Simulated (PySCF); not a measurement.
# CH3N (methanimine): FCI/STO-6G

Aim: the vertical ionisation energy of CH3N (methanimine) at FCI/STO-6G, from 2 runs. 

Program for the calculation: PySCF 2.14.0.

8 further runs of the same task are left out: 8 set aside as unsound or not needed.

## Step 1: Starting point

CH3N has 5 atoms, charge 0, and is taken as a singlet. SMILES: `C=N`. The coordinates come from a PBE0-D4/def2-TZVP relaxation.

Bond lengths: C1–N2 1.261 Å, C1–H3 1.096 Å, C1–H4 1.092 Å, N2–H5 1.021 Å. Angles: C1–N2–H5 111.0°, N2–C1–H3 124.9°, N2–C1–H4 118.8°, H3–C1–H4 116.3°.

## Step 2: The energy at FCI/STO-6G

Contents of job.py:

```python
# C=N
from pyscf import gto, scf, mcscf

system = gto.Mole()
system.atom = [
    ('C', (-0.037200, -0.386500, 0.038000)),
    ('N', (0.623200, 0.654300, -0.225900)),
    ('H', (-1.090200, -0.400600, 0.342700)),
    ('H', (0.457500, -1.356900, -0.036200)),
    ('H', (0.046700, 1.489800, -0.118600)),
]
system.spin = 0
system.basis = 'sto-6g'
system.verbose = 3
system.max_memory = 1860
system.build()

calc0 = scf.RHF(system)
calc0.conv_tol = 1e-10
calc0.kernel()
if not calc0.converged:
    calc0 = calc0.newton().run(calc0.mo_coeff, calc0.mo_occ)

cas = mcscf.CASCI(calc0, calc0.mo_coeff.shape[-1] - 2, (system.nelec[0] - 2, system.nelec[1] - 2))  # full CI above the frozen core
cas.fix_spin_(ss=0.0)
cas.kernel()
e_final = cas.e_tot
print('E = %.10f Eh' % e_final)
```

Command:

```
OMP_NUM_THREADS=1 python job.py
```

Output:

```text
converged SCF energy = -93.7268717216743
CASCI E = -93.8817521610807  E(CI) = -36.0958025363530  S^2 = 0.0000000
E = -93.8817521611 Eh
```

Run time: 3.3 s. Hardware: 1 thread of Arm Neoverse V2, shared host; peak memory 0.16 GiB.

## Step 3: The doublet cation at the same level

Contents of calc.py:

```python
from pyscf import gto, mcscf

mol = gto.M(
    atom='''
C     -0.070298    -0.730379     0.071810
N      1.177677     1.236448    -0.426889
H     -2.060179    -0.757024     0.647609
H      0.864550    -2.564169    -0.068408
H      0.088250     2.815314    -0.224122
''',
    spin=1,
    charge=1,
    unit='bohr',
    max_memory=1860,
    verbose=4,
    basis='sto-6g',
)

mf = mol.ROHF()
mf.conv_tol = 1e-10
mf.kernel()
if not mf.converged:
    mf = mf.newton().run(mf.mo_coeff, mf.mo_occ)

cas = mcscf.CASCI(mf, mf.mo_coeff.shape[-1] - 2, (mol.nelec[0] - 2, mol.nelec[1] - 2))  # full CI above the frozen core
cas.fix_spin_(ss=0.75)
cas.kernel()
etot = cas.e_tot
print(f'total energy: {etot:.8f} hartree')
```

Command:

```
OMP_NUM_THREADS=1 python calc.py
```

Output:

```text
PySCF version 2.14.0

[INPUT] num. atoms = 5
[INPUT] num. electrons = 15
[INPUT] charge = 1
[INPUT] spin (= nelec alpha-beta = 2S) = 1
[INPUT] symmetry False subgroup None
[INPUT] Mole.unit = bohr
[INPUT] Symbol           X                Y                Z      unit          X                Y                Z       unit  Magmom
[INPUT]  1 C     -0.037200099573  -0.386499922135   0.038000215516 AA   -0.070298000000  -0.730379000000   0.071810000000 Bohr   0.0
[INPUT]  2 N      0.623199830225   0.654300104088  -0.225899930392 AA    1.177677000000   1.236448000000  -0.426889000000 Bohr   0.0
[INPUT]  3 H     -1.090199777216  -0.400599848920   0.342699924387 AA   -2.060179000000  -0.757024000000   0.647609000000 Bohr   0.0
[INPUT]  4 H      0.457500157701  -1.356899799748  -0.036199954645 AA    0.864550000000  -2.564169000000  -0.068408000000 Bohr   0.0
[INPUT]  5 H      0.046699888864   1.489800010384  -0.118600254866 AA    0.088250000000   2.815314000000  -0.224122000000 Bohr   0.0

nuclear repulsion = 33.0519189945502
number of shells = 9
number of NR pGTOs = 78
number of NR cGTOs = 13
basis = sto-6g
ecp = {}

******** <class 'pyscf.scf.rohf.ROHF'> ********
method = ROHF
initial guess = minao
damping factor = 0
level_shift factor = 0
DIIS = <class 'pyscf.scf.diis.CDIIS'>
diis_start_cycle = 1
diis_space = 8
diis_damp = 0
SCF conv_tol = 1e-10
SCF conv_tol_grad = None
SCF max_cycles = 50
direct_scf = True
direct_scf_tol = 1e-13
num. doubly occ = 7  num. singly occ = 1
Set gradient conv threshold to 1e-05
init E= -93.9323879546745
  HOMO = -0.239964452769719  LUMO = 0.142408259127881  gap/eV = 10.40489
cycle= 1 E= -93.3658054295852  delta_E= 0.567  |g|= 0.29  |ddm|= 1.92
  HOMO = -0.535358266734927  LUMO = -0.144506083922453  gap/eV = 10.63563
cycle= 2 E= -93.4133005484928  delta_E= -0.0475  |g|= 0.227  |ddm|= 0.449
  HOMO = -0.579854892419802  LUMO = -0.120981220168576  gap/eV = 12.48659
cycle= 3 E= -93.4306464884859  delta_E= -0.0173  |g|= 0.0482  |ddm|= 0.183
  HOMO = -0.554137735946088  LUMO = -0.100038407528872  gap/eV = 12.35667
cycle= 4 E= -93.4350574781357  delta_E= -0.00441  |g|= 0.0179  |ddm|= 0.151
  HOMO = -0.565805623593183  LUMO = -0.104339573529963  gap/eV = 12.55713
cycle= 5 E= -93.4352873724006  delta_E= -0.00023  |g|= 0.00715  |ddm|= 0.0247
  HOMO = -0.563464129215396  LUMO = -0.10385889565759  gap/eV = 12.50650
cycle= 6 E= -93.4353280084144  delta_E= -4.06e-05  |g|= 0.00125  |ddm|= 0.0142
  HOMO = -0.562894487546343  LUMO = -0.103763368126226  gap/eV = 12.49359
cycle= 7 E= -93.4353291199852  delta_E= -1.11e-06  |g|= 0.000237  |ddm|= 0.00253
  HOMO = -0.562910203246744  LUMO = -0.103795202935925  gap/eV = 12.49316
cycle= 8 E= -93.4353291660002  delta_E= -4.6e-08  |g|= 4e-05  |ddm|= 0.000588
  HOMO = -0.5628994351095  LUMO = -0.103789891714811  gap/eV = 12.49301
cycle= 9 E= -93.4353291687638  delta_E= -2.76e-09  |g|= 8.9e-06  |ddm|= 0.000107
  HOMO = -0.562895250855138  LUMO = -0.103788339567117  gap/eV = 12.49294
cycle= 10 E= -93.4353291689  delta_E= -1.36e-10  |g|= 1.99e-06  |ddm|= 2.59e-05
  HOMO = -0.562894950882892  LUMO = -0.103787990370251  gap/eV = 12.49294
cycle= 11 E= -93.4353291689052  delta_E= -5.26e-12  |g|= 1.6e-07  |ddm|= 5.47e-06
  HOMO = -0.562895029135247  LUMO = -0.103788040312039  gap/eV = 12.49294
Extra cycle  E= -93.4353291689053  delta_E= -5.68e-14  |g|= 7.34e-08  |ddm|= 3.57e-07
converged SCF energy = -93.4353291689053

******** <class 'pyscf.mcscf.casci.CASCI'> ********
CAS (6e+5e, 11o), ncore = 2, nvir = 0
natorb = False
canonicalization = True
sorting_mo_energy = False
******** <class 'pyscf.fci.addons.SpinPenaltyFCISolver'> ********
max. cycles = 200
conv_tol = 1e-08
davidson only = True
linear dependence = 1e-12
level shift = 0.001
max iter space = 12
nroots = 1
pspace_size = 400
spin = None
Density matrix diagonal elements [1.98614852 1.97770665 1.96841991 1.96097485 1.88838267 1.0183974
 0.11383323 0.02183058 0.02212275 0.02085879 0.02132465]
CASCI converged
CASCI E = -93.5814225756508  E(CI) = -35.7949526526456  S^2 = 0.7500000
total energy: -93.58142258 hartree
```

Wall time 3.9 s (1 thread of Arm Neoverse V2, shared host); peak memory 0.16 GiB.

## Step 4: What came out

At FCI/STO-6G, 2 core orbitals frozen:

```
                                                   quantity         value
                                 singlet CH3N: total energy  -93.88175 Eh
         singlet CH3N: dipole moment (Hartree–Fock density)        1.86 D
          singlet CH3N: HOMO energy (Hartree–Fock orbitals)      -9.88 eV
          singlet CH3N: LUMO energy (Hartree–Fock orbitals)       7.93 eV
        singlet CH3N: HOMO–LUMO gap (Hartree–Fock orbitals)      17.80 eV
  singlet CH3N: correlation energy (2 core orbitals frozen)    -154.9 mEh
                               doublet cation: total energy  -93.58142 Eh
doublet cation: correlation energy (2 core orbitals frozen)    -146.1 mEh
         vertical ionisation energy (to the doublet cation)      8.172 eV
```

In words: Removing an electron at fixed nuclei costs 8.17 eV (188 kcal/mol). In a minimal basis such a difference can be off by several eV, whatever the method. Mulliken charges (doublet cation) of the mean-field density run from -0.02 on N2 to +0.38 on H5; they depend strongly on the basis.
